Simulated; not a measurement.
Program: an electronic-structure code.

The input (input.yaml):

```yaml
crystal:
  periodic: [false, false, false]
  atoms:
    - { symbol: C, position_ang: [-0.455952, 1.283877, -0.313788] }
    - { symbol: S, position_ang: [0.802256, 0.309647, -0.608383] }
    - { symbol: C, position_ang: [0.444052, -1.233625, 0.29706] }
    - { symbol: S, position_ang: [1.483132, -2.434461, 0.238553] }
    - { symbol: H, position_ang: [-0.450429, 2.283721, -0.76565] }
    - { symbol: H, position_ang: [-1.305582, 0.988881, 0.31598] }
    - { symbol: H, position_ang: [-0.517487, -1.198049, 0.836208] }
total_charge: 1
basis:
  gaussian: { orbitals: def2-SVP }
hamiltonian:
  xc: r2scanh
  dispersion: d4
neb:
  order_check: false
  images: 9
  f_tol: 0.05
  max_iterations: 8
  final_atoms:
    - { symbol: C, position_ang: [-0.45499292, 1.2842151, -0.31200118] }
    - { symbol: S, position_ang: [0.80643129, 0.31294279, -0.60300861] }
    - { symbol: C, position_ang: [0.44419456, -1.23368574, 0.29616476] }
    - { symbol: S, position_ang: [1.4809838, -2.4364145, 0.23559128] }
    - { symbol: H, position_ang: [-1.30836399, 0.9849192, 0.31105016] }
    - { symbol: H, position_ang: [-0.45126184, 2.28412615, -0.76422381] }
    - { symbol: H, position_ang: [-0.5170009, -1.196112, 0.83640741] }
  initial_path:
    images:
      - { positions_ang: [[-0.455952, 1.283877, -0.313788], [0.802256, 0.309647, -0.608383], [0.444052, -1.233625, 0.29706], [1.483132, -2.434461, 0.238553], [-0.450429, 2.283721, -0.76565], [-1.305582, 0.988881, 0.31598], [-0.517487, -1.198049, 0.836208]] }
      - { positions_ang: [[-0.45095427, 1.28650867, -0.28788099], [0.83419307, 0.35134146, -0.46736763], [0.44151414, -1.22984908, 0.28557831], [1.48372297, -2.42598992, 0.19319892], [-0.52648772, 2.08932319, -0.85030929], [-1.24278108, 1.1542073, 0.36920789], [-0.53921711, -1.22555063, 0.75755279]] }
      - { positions_ang: [[-0.44595653, 1.28914034, -0.26197398], [0.86613015, 0.39303592, -0.32635226], [0.43897627, -1.22607316, 0.27409661], [1.48431394, -2.41751884, 0.14784483], [-0.60254644, 1.89492538, -0.93496859], [-1.17998016, 1.31953361, 0.42243579], [-0.56094722, -1.25305226, 0.67889759]] }
      - { positions_ang: [[-0.4409588, 1.29177202, -0.23606697], [0.89806722, 0.43473038, -0.18533688], [0.43643841, -1.22229724, 0.26261492], [1.48490491, -2.40904776, 0.10249075], [-0.67860517, 1.70052757, -1.01962788], [-1.11717924, 1.48485991, 0.47566368], [-0.58267733, -1.28055389, 0.60024238]] }
      - { positions_ang: [[-0.43596106, 1.29440369, -0.21015996], [0.9300043, 0.47642484, -0.04432151], [0.43390054, -1.21852131, 0.25113323], [1.48549588, -2.40057668, 0.05713666], [-0.75466389, 1.50612977, -1.10428717], [-1.05437832, 1.65018622, 0.52889157], [-0.60440744, -1.30805552, 0.52158718]] }
      - { positions_ang: [[-0.43096333, 1.29703536, -0.18425294], [0.96194137, 0.5181193, 0.09669386], [0.43136268, -1.21474539, 0.23965153], [1.48608684, -2.3921056, 0.01178258], [-0.83072261, 1.31173196, -1.18894646], [-0.99157741, 1.81551252, 0.58211947], [-0.62613755, -1.33555715, 0.44293197]] }
      - { positions_ang: [[-0.43576925, 1.29447131, -0.20980259], [0.93083935, 0.477084, -0.04324664], [0.43392906, -1.21853346, 0.25095418], [1.48506624, -2.40096738, 0.05654432], [-0.92625088, 1.2463694, -0.88894714], [-0.88351429, 1.90923525, 0.31285081], [-0.60431022, -1.30766812, 0.52162706]] }
      - { positions_ang: [[-0.44057516, 1.29190726, -0.23535224], [0.89973734, 0.4360487, -0.18318713], [0.43649543, -1.22232153, 0.26225682], [1.48404563, -2.40982916, 0.10130606], [-1.02177916, 1.18100685, -0.58894781], [-0.77545118, 2.00295797, 0.04358215], [-0.58248289, -1.27977909, 0.60032215]] }
      - { positions_ang: [[-0.44538108, 1.28934321, -0.26090189], [0.86863532, 0.3950134, -0.32312762], [0.43906181, -1.2261096, 0.27355947], [1.48302502, -2.41869094, 0.1460678], [-1.11730744, 1.1156443, -0.28894849], [-0.66738807, 2.0966807, -0.2256865], [-0.56065556, -1.25189006, 0.67901723]] }
      - { positions_ang: [[-0.450187, 1.28677915, -0.28645153], [0.8375333, 0.3539781, -0.46306812], [0.44162818, -1.22989767, 0.28486212], [1.48200441, -2.42755272, 0.19082954], [-1.21283571, 1.05028175, 0.01105084], [-0.55932495, 2.19040343, -0.49495516], [-0.53882823, -1.22400103, 0.75771232]] }
      - { positions_ang: [[-0.45499292, 1.2842151, -0.31200118], [0.80643129, 0.31294279, -0.60300861], [0.44419456, -1.23368574, 0.29616476], [1.4809838, -2.4364145, 0.23559128], [-1.30836399, 0.9849192, 0.31105016], [-0.45126184, 2.28412615, -0.76422381], [-0.5170009, -1.196112, 0.83640741]] }
  spring: -5.0
```

Command:

```bash
$ dft run input.yaml --threads 2 --pin off --max-ram 3072MiB --backend cpu --events-out ev --progress --plain --runs-dir out
```

Problem. What happens when this is run?

Solution. The input was rejected before any iteration.

```
Error: invalid value for `neb.spring`: must be finite and > 0; got -5 eV/Å²
```

The r2SCANh-D4/def2-SVP path search behind this (7 atoms in its input) lasted 0.03 s of wall time on 2 threads of Intel Xeon at 2.6 GHz (Ice Lake). The host was shared with other jobs. The program was a development build.
